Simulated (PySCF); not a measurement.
PySCF input:

```python
from pyscf import gto, scf, dft

mol = gto.M(
    atom='''
    C     0.13024566    0.85108141   -0.45470947
    O    -0.00376065   -0.00303305    0.86250643
    C     0.02493219   -0.64005001   -0.38613383
    H    -0.92028812    1.20080584   -0.62002850
    H    -0.89689779   -1.18874982   -0.64519838
    H     0.91620393   -1.25398011   -0.58976473
    ''',
    basis='def2-tzvpd',
    charge=-1,
    spin=0,
    verbose=4,
)

mf = dft.RKS(mol, xc='mn15').density_fit(auxbasis='def2-universal-jkfit')
mf.grids.level = 4
mf.conv_tol = 1e-9
mf.max_cycle = 100
mf.max_memory = 1500
mf.kernel()
if not mf.converged:
    mf = mf.newton()
    mf.kernel(mf.make_rdm1())
mf.analyze()
```

Problem. What final total energy does it print?

Solution. -153.01751 Eh (MN15/def2-TZVPD).

It need not be the lowest isomer of its formula. Whether it binds its extra electron was not tested at this geometry.
